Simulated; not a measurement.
A run for the program: U-B3LYP/def2-TZVPP on Na2, a point of a bond scan (R = 12.222 Å).

Input:
```yaml
crystal:
  periodic: [false, false, false]
  atoms:
    - {symbol: Na, position_ang: [-0.00000000, -0.00000000, -1.52777963]}
    - {symbol: Na, position_ang: [0.00000000, 0.00000000, 10.69445741]}
basis:
  gaussian:
    orbitals: def2-TZVPP
hamiltonian:
  xc: {name: B3LYP}
magnetization: {spin_polarized: true, initial_magnetization: 0}
```

The log:

```
WARN dft: RAYON_NUM_THREADS=2 ignored (pool sized by the plan → 2); use --threads N
Functional definition: B3LYP
integrals: 0.01 GiB planned
554 factors; their error is unknown
mean field: 0.18 GiB planned
mean field evaluation 1: about -8831.6585 eV, gradient 2.1e0 eV
mean field evaluation 2: about -8831.6612 eV, gradient 1.5e0 eV
mean field evaluation 4: about -8831.6643 eV, gradient 3.2e-1 eV
mean field evaluation 8: about -8831.6671 eV, gradient 1.0e-1 eV
mean field evaluation 16: about -8831.7133 eV, gradient 5.3e-5 eV
mean field evaluation 32: about -8831.7133 eV, gradient 2.6e-5 eV
mean field -8832.33966177 eV, -324.5824957954 hartree, gradient 1.4e-5 eV, S^2 1.000014; 7 other end points of the search recorded, 0 dependent functions left out
reference -8832.33998246 eV, -324.5825075804 hartree; 11, 11 occupied and 53, 53 virtual orbitals, 554 factors
Total energy: -8832.33998246 eV, -324.5825075804 hartree
```

Self-consistency was reached. Its determinant has ⟨S²⟩ = 1.00, a mixture of spin states.

Cost: very roughly 4 core-seconds.
